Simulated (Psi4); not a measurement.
**SiH3F (SMILES F[SiH3]): M06-2X/pcseg-1 (sweep point 2)**

What is the vertical electron affinity of SiH3F at M06-2X/pcseg-1 (sweep point 2)? 

The results are computed with Psi4 1.11.

### Step 1. The molecule

SiH3F: 5 atoms, total charge 0, spin state singlet. SMILES: `F[SiH3]`. The shape is that of a PBE0-D4/def2-TZVP optimisation.

Bond lengths: F1–Si2 1.600 Å, Si2–H3 1.482 Å, Si2–H4 1.482 Å, Si2–H5 1.482 Å. Angles: F1–Si2–H3 108.3°, F1–Si2–H4 108.3°, F1–Si2–H5 108.3°, H3–Si2–H4 110.6°, H3–Si2–H5 110.6°, H4–Si2–H5 110.6°.

### Step 2. The energy at M06-2X/pcseg-1 (sweep point 2)

The input, input.inp:

```
memory 1600 mb

molecule system {
  0 1
  F     -2.40864492     0.30764741     1.62138501
  Si     0.08182514    -0.03647171    -0.05801459
  H     -0.69504127    -0.36396125    -2.72819761
  H      1.45244350    -2.30149745     0.85340032
  H      1.66390385     2.25519916     0.23319220
  units bohr
  symmetry c1
}

set basis pcseg-1
set puream true
set scf_type pk
set dft_radial_points 99
set dft_spherical_points 590

energy("m06-2x")
print_variables()
```

The run is started by

```
$ psi4 input.inp input.out -n 1
```

input.out:

```text
Psi4 1.11 release

   => Loading Basis Set <=

    Name: PCSEG-1
    Role: ORBITAL
    Keyword: BASIS

         ---------------------------------------------------------
                                   SCF
                              RKS Reference
                        1 Threads,   1525 MiB Core
         ---------------------------------------------------------

  ==> Geometry <==

    Molecular point group: c1
    Full point group: C1

    Geometry (in Bohr), charge = 0, multiplicity = 1:

       Center              X                  Y                   Z               Mass
    ------------   -----------------  -----------------  -----------------  -----------------
         F           -1.588006534214     0.219425834306     1.070847740354    18.998403162730
         SI           0.902463525786    -0.124693285694    -0.608551859646    27.976926534650
         H            0.125597115786    -0.452182825694    -3.278734879646     1.007825032230
         H            2.273081885786    -2.389719025694     0.302863050354     1.007825032230
         H            2.484542235786     2.166977584306    -0.317345069646     1.007825032230

  Running in c1 symmetry.

  Rotational constants: A =      2.81841  B =      0.47522  C =      0.47522 [cm^-1]
  Rotational constants: A =  84493.72033  B =  14246.69772  C =  14246.59317 [MHz]
  Nuclear repulsion =   63.042807294126760

  Charge       = 0
  Multiplicity = 1
  Electrons    = 26
  Nalpha       = 13
  Nbeta        = 13

  ==> Algorithm <==

  SCF Algorithm Type is PK.
  DIIS enabled.
  MOM disabled.
  Fractional occupation disabled.
  Guess Type is SAD.
  Energy threshold   = 1.00e-06
  Density threshold  = 1.00e-06
  Integral threshold = 1.00e-12

  ==> Primary Basis <==

  Basis Set: PCSEG-1
    Blend: PCSEG-1
    Number of shells: 23
    Number of basis functions: 47
    Number of Cartesian functions: 49
    Spherical Harmonics?: true
    Max angular momentum: 2

  ==> DFT Potential <==

   => LibXC <=

    Version 7.1.2

   => Composite Functional: M06-2X <=

    Deriv               =              1
    GGA                 =           TRUE
    Meta                =           TRUE

    Exchange Hybrid     =           TRUE
    MP2 Hybrid          =          FALSE

   => Exchange Functionals <=

    1.0000   XC_HYB_MGGA_X_M06_2X

   => Exact (HF) Exchange <=

    0.5400               HF

   => Correlation Functionals <=

    1.0000   XC_MGGA_C_M06_2X

   => LibXC Density Thresholds  <==

    XC_MGGA_C_M06_2X:  1.00E-12
    XC_HYB_MGGA_X_M06_2X:  1.00E-15

   => Molecular Quadrature <=

    Radial Scheme          =       TREUTLER
    Pruning Scheme         =           NONE
    Nuclear Scheme         =       TREUTLER

    Blocking Scheme        =         OCTREE
    BS radius alpha        =              1
    Pruning alpha          =              1
    Radial Points          =             99
    Spherical Points       =            590
    Total Points           =         281174
    Total Blocks           =           2096
    Max Points             =            256
    Max Functions          =             47
    Weights Tolerance      =       1.00E-15

  ==> Integral Setup <==

  Using in-core PK algorithm.
   Calculation information:
      Number of atoms:                   5
      Number of AO shells:              23
      Number of primitives:             50
      Number of atomic orbitals:        49
      Number of basis functions:        47

      Integral cutoff                 1.00e-12
      Number of threads:                 1

  Performing in-core PK
  Using 1273512 doubles for integral storage.
  We computed 37881 shell quartets total.
  Whereas there are 38226 unique shell quartets.

  ==> DiskJK: Disk-Based J/K Matrices <==

    J tasked:                  Yes
    K tasked:                  Yes
    wK tasked:                  No
    Memory [MiB]:              272
    Schwarz Cutoff:          1E-12

  Cached 100.0% of DFT collocation blocks in 0.851 [GiB].

  Minimum eigenvalue in the overlap matrix is 1.5770081310E-02.
  Reciprocal condition number of the overlap matrix is 3.8997957146E-03.
    Using symmetric orthogonalization.

  ==> Pre-Iterations <==

  SCF Guess: Superposition of Atomic Densities via on-the-fly atomic UHF (no occupation information).

   -------------------------
    Irrep   Nso     Nmo
   -------------------------
     A         47      47
   -------------------------
    Total      47      47
   -------------------------

  ==> Iterations <==

                        Total Energy        Delta E     RMS |[F,P]|

   @RKS iter SAD:  -390.60059876911401   -3.90601e+02   0.00000e+00
   @RKS iter   1:  -391.05177798566160   -4.51179e-01   6.66604e-03 DIIS/ADIIS
   @RKS iter   2:  -391.05032860273934    1.44938e-03   7.38109e-03 DIIS/ADIIS
   @RKS iter   3:  -391.08674274182039   -3.64141e-02   3.99409e-04 DIIS/ADIIS
   @RKS iter   4:  -391.08692647746614   -1.83736e-04   7.84718e-05 DIIS
   @RKS iter   5:  -391.08693717448193   -1.06970e-05   1.26157e-05 DIIS
   @RKS iter   6:  -391.08693741078474   -2.36303e-07   1.48024e-06 DIIS
   @RKS iter   7:  -391.08693741537257   -4.58783e-09   2.41404e-07 DIIS
  Energy and wave function converged.

  ==> Post-Iterations <==

   Electrons on quadrature grid:
      Ntotal   =   25.9999998490 ; deviation = -1.510e-07

    Orbital Energies [Eh]
    ---------------------

    Doubly Occupied:

       1A    -67.044614     2A    -25.222378     3A     -5.593704
       4A     -3.911152     5A     -3.907938     6A     -3.907938
       7A     -1.333588     8A     -0.651794     9A     -0.540522
      10A     -0.540521    11A     -0.533052    12A     -0.409287
      13A     -0.409273

    Virtual:

      14A      0.026743    15A      0.084670    16A      0.084678
      17A      0.120144    18A      0.201690    19A      0.201696
      20A      0.246643    21A      0.314274    22A      0.495116
      23A      0.495119    24A      0.565374    25A      0.605041
      26A      0.605044    27A      0.978888    28A      1.019233
      29A      1.019276    30A      1.202568    31A      1.202571
      32A      1.238334    33A      1.828572    34A      1.898964
      35A      1.916051    36A      1.916085    37A      2.058026
      38A      2.058045    39A      2.121515    40A      2.280306
      41A      2.474743    42A      2.474777    43A      2.590774
      44A      2.590824    45A      2.657652    46A      2.657658
      47A      3.216921

    Final Occupation by Irrep:
              A
    DOCC [    13 ]
    NA   [    13 ]
    NB   [    13 ]

  @RKS Final Energy:  -391.08693741537257

   => Energetics <=

    Nuclear Repulsion Energy =             63.0428072941267601
    One-Electron Energy =                -667.6413784727478742
    Two-Electron Energy =                 228.9808664753905134
    DFT Exchange-Correlation Energy =     -15.4692327121420270
    Empirical Dispersion Energy =           0.0000000000000000
    VV10 Nonlocal Energy =                  0.0000000000000000
    Total Energy =                       -391.0869374153726312

Computation Completed

Properties will be evaluated at   0.000000,   0.000000,   0.000000 [a0]

Properties computed using the SCF density matrix

 Multipole Moments:

 ------------------------------------------------------------------------------------
     Multipole            Electronic (a.u.)      Nuclear  (a.u.)        Total (a.u.)
 ------------------------------------------------------------------------------------

 L = 1.  Multiply by 2.5417464519 to convert [e a0] to [Debye]
 Dipole X            :         -2.7091437            3.2256518            0.5165081
 Dipole Y            :          0.3744624           -0.4457978           -0.0713353
 Dipole Z            :          1.8271260           -2.1753133           -0.3481873
 Magnitude           :                                                    0.6269799

 ------------------------------------------------------------------------------------

	total time  =          9 seconds =       0.15 minutes

  Variable Map:
  ----------------------------------------------------------------------------
  "CURRENT ENERGY"              =>    -391.086937415373
  "CURRENT REFERENCE ENERGY"    =>    -391.086937415373
  "DD SOLVATION ENERGY"         =>       0.000000000000
  "DFT FUNCTIONAL TOTAL ENERGY" =>    -391.086937415373
  "DFT TOTAL ENERGY"            =>    -391.086937415373
  "DFT VV10 ENERGY"             =>       0.000000000000
  "DFT XC ENERGY"               =>     -15.469232712142
  "GRID ELECTRONS ALPHA"        =>      12.999999924483
  "GRID ELECTRONS BETA"         =>      12.999999924483
  "GRID ELECTRONS TOTAL"        =>      25.999999848965
  "NUCLEAR REPULSION ENERGY"    =>      63.042807294127
  "ONE-ELECTRON ENERGY"         =>    -667.641378472748
  "PCM POLARIZATION ENERGY"     =>       0.000000000000
  "PE ENERGY"                   =>       0.000000000000
  "SCF ITERATION ENERGY"        =>    -391.086937415373
  "SCF ITERATIONS"              =>       7.000000000000
  "SCF TOTAL ENERGY"            =>    -391.086937415373
  "TWO-ELECTRON ENERGY"         =>     228.980866475391
  "XC GRID RADIAL POINTS"       =>      99.000000000000
  "XC GRID SPHERICAL POINTS"    =>     590.000000000000
  "XC GRID TOTAL POINTS"        =>  281174.000000000000

  Array Variable Map:
  ----------------------------------------------------------------------------
  "CURRENT DIPOLE"              =>       0.516508120805 ... -0.348187292636 1 by 3
  "SCF DIPOLE"                  =>       0.516508120805 ... -0.348187292636 1 by 3
  "SCF TOTAL ENERGIES"          =>    -390.600598769114 ... -391.086937415373 1 by 8

    Psi4 run time: 0:00:08.25
```

Run time: 10 s. Hardware: 1 thread of Intel Xeon Platinum 8488C (Sapphire Rapids), shared host; peak memory 1.1 GiB.

### Step 3. The doublet anion, same level

The input, calc.in:

```
memory 1.6 GB

molecule {
  -1 2
  F     -2.40864492     0.30764741     1.62138501
  Si     0.08182514    -0.03647171    -0.05801459
  H     -0.69504127    -0.36396125    -2.72819761
  H      1.45244350    -2.30149745     0.85340032
  H      1.66390385     2.25519916     0.23319220
  units au
  symmetry c1
}

set {
  reference            uks
  puream               true
  scf_type             pk
  dft_radial_points    99
  dft_spherical_points 590
  maxiter              150
}

e_tot = energy("m06-2x/pcseg-1")
```

The run is started by

```
$ psi4 -i calc.in -o calc.out -n 1
```

calc.out:

```text
Psi4 1.11 release

   => Loading Basis Set <=

    Name: PCSEG-1
    Role: ORBITAL
    Keyword: BASIS

         ---------------------------------------------------------
                                   SCF
                              UKS Reference
                        1 Threads,   1525 MiB Core
         ---------------------------------------------------------

  ==> Geometry <==

    Molecular point group: c1
    Full point group: C1

    Geometry (in Bohr), charge = -1, multiplicity = 2:

       Center              X                  Y                   Z               Mass
    ------------   -----------------  -----------------  -----------------  -----------------
         F           -1.588006534214     0.219425834306     1.070847740354    18.998403162730
         SI           0.902463525786    -0.124693285694    -0.608551859646    27.976926534650
         H            0.125597115786    -0.452182825694    -3.278734879646     1.007825032230
         H            2.273081885786    -2.389719025694     0.302863050354     1.007825032230
         H            2.484542235786     2.166977584306    -0.317345069646     1.007825032230

  Running in c1 symmetry.

  Rotational constants: A =      2.81841  B =      0.47522  C =      0.47522 [cm^-1]
  Rotational constants: A =  84493.72033  B =  14246.69772  C =  14246.59317 [MHz]
  Nuclear repulsion =   63.042807294126760

  Charge       = -1
  Multiplicity = 2
  Electrons    = 27
  Nalpha       = 14
  Nbeta        = 13

  ==> Algorithm <==

  SCF Algorithm Type is PK.
  DIIS enabled.
  MOM disabled.
  Fractional occupation disabled.
  Guess Type is SAD.
  Energy threshold   = 1.00e-06
  Density threshold  = 1.00e-06
  Integral threshold = 1.00e-12

  ==> Primary Basis <==

  Basis Set: PCSEG-1
    Blend: PCSEG-1
    Number of shells: 23
    Number of basis functions: 47
    Number of Cartesian functions: 49
    Spherical Harmonics?: true
    Max angular momentum: 2

  ==> DFT Potential <==

   => LibXC <=

    Version 7.1.2

   => Composite Functional: M06-2X <=

    Deriv               =              1
    GGA                 =           TRUE
    Meta                =           TRUE

    Exchange Hybrid     =           TRUE
    MP2 Hybrid          =          FALSE

   => Exchange Functionals <=

    1.0000   XC_HYB_MGGA_X_M06_2X

   => Exact (HF) Exchange <=

    0.5400               HF

   => Correlation Functionals <=

    1.0000   XC_MGGA_C_M06_2X

   => LibXC Density Thresholds  <==

    XC_MGGA_C_M06_2X:  1.00E-12
    XC_HYB_MGGA_X_M06_2X:  1.00E-15

   => Molecular Quadrature <=

    Radial Scheme          =       TREUTLER
    Pruning Scheme         =           NONE
    Nuclear Scheme         =       TREUTLER

    Blocking Scheme        =         OCTREE
    BS radius alpha        =              1
    Pruning alpha          =              1
    Radial Points          =             99
    Spherical Points       =            590
    Total Points           =         281174
    Total Blocks           =           2096
    Max Points             =            256
    Max Functions          =             47
    Weights Tolerance      =       1.00E-15

  ==> Integral Setup <==

  Using in-core PK algorithm.
   Calculation information:
      Number of atoms:                   5
      Number of AO shells:              23
      Number of primitives:             50
      Number of atomic orbitals:        49
      Number of basis functions:        47

      Integral cutoff                 1.00e-12
      Number of threads:                 1

  Performing in-core PK
  Using 1273512 doubles for integral storage.
  We computed 37881 shell quartets total.
  Whereas there are 38226 unique shell quartets.

  ==> DiskJK: Disk-Based J/K Matrices <==

    J tasked:                  Yes
    K tasked:                  Yes
    wK tasked:                  No
    Memory [MiB]:              272
    Schwarz Cutoff:          1E-12

  Cached 100.0% of DFT collocation blocks in 0.851 [GiB].

  Minimum eigenvalue in the overlap matrix is 1.5770081310E-02.
  Reciprocal condition number of the overlap matrix is 3.8997957146E-03.
    Using symmetric orthogonalization.

  ==> Pre-Iterations <==

  SCF Guess: Superposition of Atomic Densities via on-the-fly atomic UHF (no occupation information).

   -------------------------
    Irrep   Nso     Nmo
   -------------------------
     A         47      47
   -------------------------
    Total      47      47
   -------------------------

  ==> Iterations <==

                        Total Energy        Delta E     RMS |[F,P]|

   @UKS iter SAD:  -390.60059876911396   -3.90601e+02   0.00000e+00
   @UKS iter   1:  -390.90847464021925   -3.07876e-01   9.14818e-03 DIIS/ADIIS
   @UKS iter   2:  -390.94267069075636   -3.41961e-02   9.88512e-03 DIIS/ADIIS
   @UKS iter   3:  -391.01289673946599   -7.02260e-02   1.23498e-03 DIIS/ADIIS
   @UKS iter   4:  -391.01480467051886   -1.90793e-03   3.02141e-04 DIIS/ADIIS
   @UKS iter   5:  -391.01504916699014   -2.44496e-04   6.40074e-05 DIIS
   @UKS iter   6:  -391.01506373454487   -1.45676e-05   1.25391e-05 DIIS
   @UKS iter   7:  -391.01506491714571   -1.18260e-06   4.03285e-06 DIIS
   @UKS iter   8:  -391.01506507466087   -1.57515e-07   1.59484e-06 DIIS
   @UKS iter   9:  -391.01506511639258   -4.17317e-08   4.29113e-07 DIIS
  Energy and wave function converged.

  ==> Post-Iterations <==

   Electrons on quadrature grid:
      Nalpha   =   14.0000001404 ; deviation = 1.404e-07
      Nbeta    =   12.9999999260 ; deviation = -7.399e-08
      Ntotal   =   27.0000000664 ; deviation = 6.644e-08

   @Spin Contamination Metric:   1.534146433E-03
   @S^2 Expected:                7.500000000E-01
   @S^2 Observed:                7.515341464E-01
   @S   Expected:                5.000000000E-01
   @S   Observed:                5.000000000E-01

    Orbital Energies [Eh]
    ---------------------

    Alpha Occupied:

       1A    -66.812525     2A    -24.989456     3A     -5.356361
       4A     -3.674423     5A     -3.671920     6A     -3.671920
       7A     -1.105476     8A     -0.425333     9A     -0.311061
      10A     -0.311060    11A     -0.308893    12A     -0.185052
      13A     -0.185039    14A      0.113487

    Alpha Virtual:

      15A      0.272810    16A      0.272816    17A      0.315346
      18A      0.397799    19A      0.397806    20A      0.429203
      21A      0.510428    22A      0.697541    23A      0.697547
      24A      0.765148    25A      0.826303    26A      0.826305
      27A      1.193089    28A      1.226119    29A      1.226181
      30A      1.424754    31A      1.424758    32A      1.452551
      33A      2.037803    34A      2.113469    35A      2.125051
      36A      2.125078    37A      2.267500    38A      2.267526
      39A      2.335330    40A      2.479772    41A      2.684355
      42A      2.684416    43A      2.798167    44A      2.798248
      45A      2.884075    46A      2.884082    47A      3.439457

    Beta Occupied:

       1A    -66.810918     2A    -24.986603     3A     -5.355917
       4A     -3.671334     5A     -3.671312     6A     -3.671312
       7A     -1.097690     8A     -0.416933     9A     -0.308177
      10A     -0.308176    11A     -0.298976    12A     -0.183162
      13A     -0.183149

    Beta Virtual:

      14A      0.199190    15A      0.242731    16A      0.242732
      17A      0.313480    18A      0.393527    19A      0.393534
      20A      0.411994    21A      0.530104    22A      0.697937
      23A      0.697942    24A      0.767886    25A      0.853202
      26A      0.853204    27A      1.214742    28A      1.249569
      29A      1.249618    30A      1.423651    31A      1.423654
      32A      1.455321    33A      2.052405    34A      2.126072
      35A      2.143992    36A      2.144017    37A      2.283532
      38A      2.283555    39A      2.347020    40A      2.502689
      41A      2.701526    42A      2.701557    43A      2.817540
      44A      2.817587    45A      2.889251    46A      2.889258
      47A      3.447834

    Final Occupation by Irrep:
              A
    DOCC [    13 ]
    SOCC [     1 ]
    NA   [    14 ]
    NB   [    13 ]

  @UKS Final Energy:  -391.01506511639258

   => Energetics <=

    Nuclear Repulsion Energy =             63.0428072941267601
    One-Electron Energy =                -673.5752347174094439
    Two-Electron Energy =                 235.0805255928039799
    DFT Exchange-Correlation Energy =     -15.5631632859138698
    Empirical Dispersion Energy =           0.0000000000000000
    VV10 Nonlocal Energy =                  0.0000000000000000
    Total Energy =                       -391.0150651163925772

  UHF NO Occupations:
  HONO-2 :   12  A 1.9998193
  HONO-1 :   13  A 1.9996450
  HONO-0 :   14  A 1.0000000
  LUNO+0 :   15  A 0.0003550
  LUNO+1 :   16  A 0.0001807
  LUNO+2 :   17  A 0.0001807
  LUNO+3 :   18  A 0.0000161

Computation Completed

Properties will be evaluated at   0.000000,   0.000000,   0.000000 [a0]

Properties computed using the SCF density matrix

 Multipole Moments:

 ------------------------------------------------------------------------------------
     Multipole            Electronic (a.u.)      Nuclear  (a.u.)        Total (a.u.)
 ------------------------------------------------------------------------------------

 L = 1.  Multiply by 2.5417464519 to convert [e a0] to [Debye]
 Dipole X            :         -3.7241171            3.2256518           -0.4984653
 Dipole Y            :          0.5147187           -0.4457978            0.0689210
 Dipole Z            :          2.5115547           -2.1753133            0.3362415
 Magnitude           :                                                    0.6052075

 ------------------------------------------------------------------------------------

	total time  =         15 seconds =       0.25 minutes

    Psi4 run time: 0:00:15.84
```

Wall time 18 s (1 thread of Intel Xeon Platinum 8488C (Sapphire Rapids), shared host); peak memory 1.1 GiB.

### Step 4. What came out

At M06-2X/pcseg-1 (sweep point 2):

| quantity | value |
| --- | --- |
| singlet SiH3F: total energy | -391.08694 Eh |
| singlet SiH3F: dipole moment | 1.59 D |
| singlet SiH3F: HOMO energy | -11.14 eV |
| singlet SiH3F: LUMO energy | 0.73 eV |
| singlet SiH3F: HOMO–LUMO gap | 11.86 eV |
| doublet anion: total energy | -391.01507 Eh |
| doublet anion: HOMO energy (highest over α and β) | 3.09 eV |
| doublet anion: LUMO energy (lowest over α and β) | 5.42 eV |
| doublet anion: ⟨S²⟩ | 0.752 |
| vertical electron affinity (to the doublet anion) | -1.956 eV |

The anion lies 1.96 eV (189 kJ/mol) above the neutral: the electron isn't bound at this level, and such a value depends on the basis. Without diffuse functions anions come out too high. The HOMO (doublet anion) lies at positive energy, 3.09 eV; only total energies tell whether the electron is bound.
